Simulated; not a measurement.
We consider antifluorite Na2Se, described by G0W0@HSE06 (plane waves, hard PAW, contour deformation, complete-basis limit).

Numerical settings: largest k mesh 6×6×6 (not extrapolated in the mesh).

Cell (measured lattice):

```
Na2Se
1.0
    0.00000     3.41160     3.41160
    3.41160     0.00000     3.41160
    3.41160     3.41160     0.00000
Na Se
2 1
Direct
  0.25000   0.25000   0.25000
  0.75000   0.75000   0.75000
  0.00000   0.00000   0.00000
```

### Question
What does this level give for the band gap?

### Answer

- band gap = 4.22 eV (direct)

Note: GW on a hybrid start was not checked against another program; cell and atoms aren't relaxed at this level; the gap holds a correction of +0.18 eV to the complete basis.

Spin–orbit coupling is not included.
